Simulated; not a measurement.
Debugging the interaction energy of a dimer with the counterpoise correction of CS2, SMILES S=C=S (the DFT code, driven from Python).

Script `cs2.py`:
```python
"""Interaction energy of two CS2 molecules, with the counterpoise correction."""

import dft as az

params = {
    "basis_set": "def2-SVP",
    "xc": "r2scan",
    "vdw": "d4",
    "kmesh": (2, 2, 2),
}

FIRST = [
    ("S", (1.3585, -0.1562, 0.7299)),
    ("C", (0.0, 0.0, 0.0)),
    ("S", (-1.3585, 0.1562, -0.7299)),
]
SECOND = [
    ("S", (2.9947, -1.5441, -2.1623)),
    ("C", (4.333, -0.9249, -1.6845)),
    ("S", (5.6713, -0.3056, -1.2067)),
]

def energy(atoms, ghosts=()):
    molecule = az.Crystal.molecule()
    for symbol, xyz in atoms:
        molecule = molecule.atom(symbol, xyz)
    calc = (
        molecule.calculation()
        .basis(gaussian=params["basis_set"])
        .functional(params["xc"], dispersion=params["vdw"])
        .kpoints(*params["kmesh"])
    )
    deck = calc.input()
    if ghosts:
        deck = deck.set(az.key.basis.gaussian.ghost_atoms, [{"symbol": s, "position_ang": list(xyz)} for s, xyz in ghosts])
    return az.Session.from_dict(deck).plan().execute().report["free_energy_ev"]


def main() -> None:
    # monomers in their own basis and in the basis of the dimer
    both = energy(FIRST + SECOND)
    alone = energy(FIRST) + energy(SECOND)
    ghosted = energy(FIRST, SECOND) + energy(SECOND, FIRST)
    print(f"dimer {both:.6f} eV")
    print(f"interaction, uncorrected   {23.060548 * (both - alone):8.3f} kcal/mol")
    print(f"interaction, counterpoise  {23.060548 * (both - ghosted):8.3f} kcal/mol")
    print(f"basis-set superposition    {23.060548 * (alone - ghosted):8.3f} kcal/mol")


if __name__ == "__main__":
    main()
```

```console
$ python cs2.py
Traceback (most recent call last):
  File "cs2.py", line 51, in <module>
    main()
    ~~~~^^
  File "cs2.py", line 41, in main
    both = energy(FIRST + SECOND)
  File "cs2.py", line 36, in energy
    return az.Session.from_dict(deck).plan().execute().report["free_energy_ev"]
           ~~~~~~~~~~~~~~~~~~~~^^^^^^
dft.RefusalError: invalid value for `basis.gaussian`: such a run doesn't read kpoints; remove what it names
```

Find the fault and give the corrected script.

The fault: a molecule in a Gaussian basis takes no k-points. The change:

`cs2.py`
```python
"""Interaction energy of two CS2 molecules, with the counterpoise correction."""

import dft as az

params = {
    "basis_set": "def2-SVP",
    "xc": "r2scan",
    "vdw": "d4",
}

FIRST = [
    ("S", (1.3585, -0.1562, 0.7299)),
    ("C", (0.0, 0.0, 0.0)),
    ("S", (-1.3585, 0.1562, -0.7299)),
]
SECOND = [
    ("S", (2.9947, -1.5441, -2.1623)),
    ("C", (4.333, -0.9249, -1.6845)),
    ("S", (5.6713, -0.3056, -1.2067)),
]

def energy(atoms, ghosts=()):
    molecule = az.Crystal.molecule()
    for symbol, xyz in atoms:
        molecule = molecule.atom(symbol, xyz)
    calc = (
        molecule.calculation()
        .basis(gaussian=params["basis_set"])
        .functional(params["xc"], dispersion=params["vdw"])
    )
    deck = calc.input()
    if ghosts:
        deck = deck.set(az.key.basis.gaussian.ghost_atoms, [{"symbol": s, "position_ang": list(xyz)} for s, xyz in ghosts])
    return az.Session.from_dict(deck).plan().execute().report["free_energy_ev"]


def main() -> None:
    # monomers in their own basis and in the basis of the dimer
    both = energy(FIRST + SECOND)
    alone = energy(FIRST) + energy(SECOND)
    ghosted = energy(FIRST, SECOND) + energy(SECOND, FIRST)
    print(f"dimer {both:.6f} eV")
    print(f"interaction, uncorrected   {23.060548 * (both - alone):8.3f} kcal/mol")
    print(f"interaction, counterpoise  {23.060548 * (both - ghosted):8.3f} kcal/mol")
    print(f"basis-set superposition    {23.060548 * (alone - ghosted):8.3f} kcal/mol")


if __name__ == "__main__":
    main()
```

The mended script runs so:

Output of `python cs2.py`:
```text
dimer -45396.534663 eV
interaction, uncorrected     -0.927 kcal/mol
interaction, counterpoise    -0.368 kcal/mol
basis-set superposition       0.558 kcal/mol
```

What to keep in mind:
- Total energies depend on the basis set; only differences at equal settings carry meaning.
- The dimer is a generated trial pose of unrelaxed monomers, not a minimum, so the figure is no binding energy, and the basis set is small.
- Wall time of the script: 14 s on 1 thread of Arm Neoverse V2, on a shared host, peak memory 0.21 GiB.
